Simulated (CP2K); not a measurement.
**doublet [S2F2]− at 4 levels**

Aim: a comparison of 4 runs (UHF/3-21G, AM1, GFN2-xTB, PM6) of doublet [S2F2]−. 

Program for the calculation: CP2K 2026.2.

5 further runs of the same task are left out: 4 that didn't finish, 1 set aside as unsound or not needed.

### Step 1. The system as given

[S2F2]−: 4 atoms, total charge -1, spin state doublet. As SMILES of the parent species, `FS(F)=S`. The shape is that of a PBE0-D4/def2-TZVP optimisation. That shape belongs to the parent species and isn't relaxed for this state.

Bond lengths: F1–S2 1.606 Å, S2–F3 1.606 Å, S2–S4 1.859 Å. Angles: F1–S2–F3 92.0°, F1–S2–S4 107.9°, F3–S2–S4 107.9°.

### Step 2. A single-point energy at UHF/3-21G (run 1)

Input file gas.inp:

```
&GLOBAL
   PROJECT_NAME gas
   RUN_TYPE ENERGY
   PRINT_LEVEL MEDIUM
&END GLOBAL

&FORCE_EVAL
   METHOD Quickstep
   &DFT
      BASIS_SET_FILE_NAME ./3_21g.basis
      POTENTIAL_FILE_NAME POTENTIAL
      CHARGE -1
      MULTIPLICITY 2
      UNRESTRICTED_KOHN_SHAM T
      # Quickstep
      &QS
         METHOD GAPW
         EPS_DEFAULT 1.0E-10
      &END QS
      # plane-wave cutoff in Ry
      &MGRID
         CUTOFF 280
         REL_CUTOFF 50
         NGRIDS 4
      &END MGRID
      # isolated system
      &POISSON
         PERIODIC NONE
         POISSON_SOLVER WAVELET
      &END POISSON
      &SCF
         SCF_GUESS ATOMIC
         EPS_SCF 1.0E-07
         MAX_SCF 150
         ADDED_MOS 3
         &DIAGONALIZATION
            ALGORITHM STANDARD
         &END DIAGONALIZATION
         &MIXING
            METHOD DIRECT_P_MIXING
            ALPHA 0.4
         &END MIXING
      &END SCF
      # functional
      &XC
         &XC_FUNCTIONAL NONE
         &END XC_FUNCTIONAL
         &HF
            FRACTION 1
            &SCREENING
               EPS_SCHWARZ 1.0E-10
            &END SCREENING
            &MEMORY
               MAX_MEMORY 1050
            &END MEMORY
         &END HF
      &END XC
      &PRINT
         &MOMENTS
            PERIODIC F
            REFERENCE COM
            MAX_MOMENT 1
         &END MOMENTS
         &MO ON
            ENERGIES T
            OCCUPATION_NUMBERS T
            NDIGITS 6
            &EACH
               QS_SCF 0
            &END EACH
            ADD_LAST NUMERIC
         &END MO
         &LOWDIN ON
         &END LOWDIN
         &HIRSHFELD OFF
         &END HIRSHFELD
         &MO_MOLDEN ON
            NDIGITS 8
         &END MO_MOLDEN
      &END PRINT
   &END DFT
   &SUBSYS
      # vacuum box
      &CELL
         ABC 12.5 12.5 12.5
         PERIODIC NONE
      &END CELL
      &COORD
         F      0.734930     0.336790     1.199050
         S     -0.480890    -0.090070     0.240730
         F      0.313460    -1.382440    -0.286190
         S     -0.567510     1.135710    -1.153590
      &END COORD
      &TOPOLOGY
         &CENTER_COORDINATES
         &END CENTER_COORDINATES
      &END TOPOLOGY
      &KIND F
         BASIS_SET 3-21G
         POTENTIAL ALL
         LEBEDEV_GRID 194
         RADIAL_GRID 100
      &END KIND
      &KIND S
         BASIS_SET 3-21G
         POTENTIAL ALL
         LEBEDEV_GRID 194
         RADIAL_GRID 100
      &END KIND
   &END SUBSYS
&END FORCE_EVAL
```

Run with:

```sh
$ OMP_NUM_THREADS=1 cp2k.psmp -i gas.inp -o gas.out
```

The program printed:

```text
CP2K| version string:                                       CP2K version 2026.2
[...]
 GLOBAL| Method name                                                        CP2K
[...]
 GLOBAL| Run type                                                         ENERGY
[...]
 DFT| Spin unrestricted (spin-polarized) Kohn-Sham calculation               UKS
 DFT| Multiplicity                                                             2
[...]
 DFT| Charge                                                                  -1
[...]
 QS| Method:                                                                GAPW
[...]
 QS| Density cutoff [a.u.]:                                                140.0
[...]
 QS| Relative density cutoff [a.u.]:                                        25.0
[...]
                             - Atoms:                                          4
[...]
                             - Spherical basis functions:                     44
[...]
 Number of electrons:                                                         26
[...]
     1 P_Mix/Diag. 0.40E+00    1.3     0.44062813     -1001.4765189250 -1.00E+03
[...]
    19 DIIS/Diag.  0.12E-06    0.8     0.00000009      -988.7352598963 -3.41E-13
  *** SCF run converged in    19 steps ***
[...]
  Overlap energy of the core charge distribution:               0.00000025873082
  Self energy of the core charge distribution:               -553.01376362727649
  Core Hamiltonian energy:                                   -460.20744606689988
  Hartree energy:                                              84.23892880176270
  Exchange-correlation energy:                                  0.00000000000000
  Hartree-Fock Exchange energy:                               -70.66708185274845
[...]
  Ideal and single determinant S**2 :                    0.750000       0.765987
[...]
                     Mulliken Population Analysis
 #  Atom  Element  Kind  Atomic population (alpha,beta) Net charge  Spin moment
       1     F        1         4.824695     4.711160    -0.535855     0.113536
       2     S        2         8.025102     7.265918     0.708980     0.759183
       3     F        1         4.824715     4.711145    -0.535860     0.113569
       4     S        2         8.325488     8.311777    -0.637265     0.013712
 # Total charge and spin       26.000000    25.000000    -1.000000     1.000000
[...]
  Dipole moment [Debye]
    X= -0.2860258E+00 Y= -0.1559987E+01 Z=  0.1887068E+01  Total=      2.4650346
 ENERGY| Total FORCE_EVAL ( QS ) energy [hartree]           -988.735259896263642
[...]
```

Wall time 17 s (1 thread of Arm Neoverse V2, shared host); peak memory 0.77 GiB.

### Step 3. A single-point energy at AM1 (run 2)

Input file molecule.xyz:

```xyz
4

F      0.734930     0.336790     1.199050
S     -0.480890    -0.090070     0.240730
F      0.313460    -1.382440    -0.286190
S     -0.567510     1.135710    -1.153590
```

Input file gas.inp:

```
&FORCE_EVAL
 METHOD Quickstep
 &DFT
  CHARGE -1
  MULTIPLICITY 2
  UKS T
  &QS
   METHOD AM1
   EPS_DEFAULT 1.0E-10
   &SE
    &COULOMB
     CUTOFF [angstrom] 50
     RC_RANGE [angstrom] 0
    &END COULOMB
    &EXCHANGE
     CUTOFF [angstrom] 50
     RC_RANGE [angstrom] 0
    &END EXCHANGE
   &END SE
  &END QS
  &POISSON
   PERIODIC NONE
   POISSON_SOLVER ANALYTIC
  &END POISSON
  &SCF
   SCF_GUESS ATOMIC
   EPS_SCF 1.0E-07
   MAX_SCF 150
   &DIAGONALIZATION
    ALGORITHM STANDARD
   &END DIAGONALIZATION
   &MIXING
    METHOD DIRECT_P_MIXING
    ALPHA 0.4
   &END MIXING
  &END SCF
  &PRINT
   &MOMENTS
    PERIODIC F
    REFERENCE COM
    MAX_MOMENT 1
   &END MOMENTS
   &MO ON
    ENERGIES T
    OCCUPATION_NUMBERS T
    NDIGITS 6
    &EACH
     QS_SCF 0
    &END EACH
    ADD_LAST NUMERIC
   &END MO
   &HIRSHFELD OFF
   &END HIRSHFELD
  &END PRINT
 &END DFT
 &SUBSYS
  &CELL
   ABC [angstrom] 17.3 18.5 18.4
   PERIODIC NONE
  &END CELL
  &TOPOLOGY
   COORD_FILE_NAME molecule.xyz
   COORD_FILE_FORMAT XYZ
   &CENTER_COORDINATES
   &END CENTER_COORDINATES
  &END TOPOLOGY
 &END SUBSYS
&END FORCE_EVAL
&GLOBAL
 PROJECT gas
 RUN_TYPE ENERGY
 PRINT_LEVEL MEDIUM
&END GLOBAL
```

Run with:

```sh
$ OMP_NUM_THREADS=1 cp2k.psmp gas.inp > gas.out
```

The program printed:

```text
CP2K| version string:                                       CP2K version 2026.2
[...]
 GLOBAL| Method name                                                        CP2K
[...]
 GLOBAL| Run type                                                         ENERGY
[...]
                             - Atoms:                                          4
[...]
                             - Spherical basis functions:                     16
[...]
 Number of electrons:                                                         14
[...]
     1 P_Mix/Diag. 0.40E+00    0.0     0.42573405       -47.8303099243 -4.78E+01
[...]
    28 DIIS/Diag.  0.59E-07    0.0     0.00000006       -50.0410836460 -1.63E-13
  *** SCF run converged in    28 steps ***
  Core-core repulsion energy [eV]:                           1574.45924197952922
  Core Hamiltonian energy [eV]:                             -2332.83998272446934
  Two-electron integral energy [eV]:                        -1206.61278988801314
  Electronic energy [eV]:                                   -2936.14637766847591
  Total energy [eV]:                                        -1361.68713568894668
  Atomic reference energy [eV]:                              1355.44260031508907
  Heat of formation [kcal/mol]:                              -144.00241808610903
[...]
 SE_DIPOLE| Moment [Debye]          0.70475489       4.12385593      -4.97362757
 SE_DIPOLE| Derivative [a.u.]       0.00000000       0.00000000       0.00000000
 ENERGY| Total FORCE_EVAL ( QS ) energy [hartree]            -50.041083645985260
[...]
```

Wall time 0.24 s (1 thread of Arm Neoverse V2, shared host).

Run 3 isn't shown in full; the table further down has it.

### Step 4. A single-point energy at PM6 (run 4)

Input file mol.inp:

```
&GLOBAL
    PROJECT mol
    RUN_TYPE ENERGY
    PRINT_LEVEL MEDIUM
&END GLOBAL
&FORCE_EVAL
    METHOD QS
    &DFT
        CHARGE -1
        MULTIPLICITY 2
        SPIN_POLARIZED T
        &QS
            METHOD PM6
            EPS_DEFAULT 1.0E-10
            &SE
                &COULOMB
                    CUTOFF [angstrom] 50
                    RC_RANGE [angstrom] 0
                &END COULOMB
                &EXCHANGE
                    CUTOFF [angstrom] 50
                    RC_RANGE [angstrom] 0
                &END EXCHANGE
            &END SE
        &END QS
        &POISSON
            PERIODIC NONE
            POISSON_SOLVER ANALYTIC
        &END POISSON
        ! self-consistent field
        &SCF
            SCF_GUESS ATOMIC
            EPS_SCF 1.0E-07
            MAX_SCF 40
            &OT ON
                MINIMIZER CG
                PRECONDITIONER FULL_SINGLE_INVERSE
            &END OT
            &OUTER_SCF
                EPS_SCF 1.0E-07
                MAX_SCF 10
            &END OUTER_SCF
        &END SCF
        ! extra output
        &PRINT
            &MOMENTS
                PERIODIC F
                REFERENCE COM
                MAX_MOMENT 1
            &END MOMENTS
            &MO_CUBES
                NLUMO 3
                NHOMO -1
                WRITE_CUBE F
            &END MO_CUBES
            &HIRSHFELD OFF
            &END HIRSHFELD
        &END PRINT
    &END DFT
    &SUBSYS
        &CELL
            ABC [angstrom] 9.3 10.5 10.4
            PERIODIC NONE
        &END CELL
        &COORD
            F      5.301220     5.710155     6.376320
            S      4.085400     5.283295     5.418000
            F      4.879750     3.990925     4.891080
            S      3.998780     6.509075     4.023680
        &END COORD
    &END SUBSYS
&END FORCE_EVAL
```

Run with:

```sh
$ OMP_NUM_THREADS=1 cp2k.psmp -i mol.inp > mol.out 2>&1
```

The program printed:

```text
CP2K| version string:                                       CP2K version 2026.2
[...]
 GLOBAL| Method name                                                        CP2K
[...]
 GLOBAL| Run type                                                         ENERGY
[...]
                             - Atoms:                                          4
[...]
                             - Spherical basis functions:                     26
[...]
 Number of electrons:                                                         14
[...]
     1 OT CG       0.80E-01    0.0     0.13096210       -45.4580572990 -4.55E+01
[...]
     9 OT CG       0.57E+00    0.0     0.00000008       -47.5027212654 -2.13E-12
  *** SCF run converged in     9 steps ***
  Core-core repulsion energy [eV]:                           1464.91813171025660
  Core Hamiltonian energy [eV]:                             -2167.68853927896271
  Two-electron integral energy [eV]:                        -1179.68875002912523
  Electronic energy [eV]:                                   -2757.53291429352521
  Total energy [eV]:                                        -1292.61478258326883
  Atomic reference energy [eV]:                              1287.19825531508923
  Heat of formation [kcal/mol]:                              -124.90809604708755
[...]
 SE_DIPOLE| Moment [Debye]         -0.14622917       2.16081964      -2.45986991
 SE_DIPOLE| Derivative [a.u.]       0.00000000       0.00000000       0.00000000
 *** WARNING in qs_scf_post_se.F:140 :: Printing of MO cube files not ***
 *** implemented for Semi-Empirical method.                           ***
 ENERGY| Total FORCE_EVAL ( QS ) energy [hartree]            -47.502721265380515
[...]
```

Run time: 1.4 s. Hardware: 1 thread of Arm Neoverse V2, shared host.

### Step 5. The series

| run | level | scheme | cell | energy (Eh) | HOMO energy (eV) | wall time |
| --- | --- | --- | --- | --- | --- | --- |
| 1 | UHF/3-21G | GAPW | (12.5, 12.5, 12.5) | -988.735260 | -0.14 | 17 s |
| 2 | AM1 | – | (17.3, 18.5, 18.4) | -50.041084 | -3.20 | 0.24 s |
| 3 | GFN2-xTB | – | (9.3, 10.5, 10.4) | -16.144844 | -1.66 | 0.22 s |
| 4 | PM6 | – | (9.3, 10.5, 10.4) | -47.502721 | – | 1.4 s |

### Step 6. Summary of results

```
                quantity            value
     run 4: total energy     -47.50272 Eh
run 4: heat of formation  -124.9 kcal/mol
```

In words: Force-field and semi-empirical energies have zeros of their own, so their totals don't compare. All runs together took 19 s, the longest 17 s.
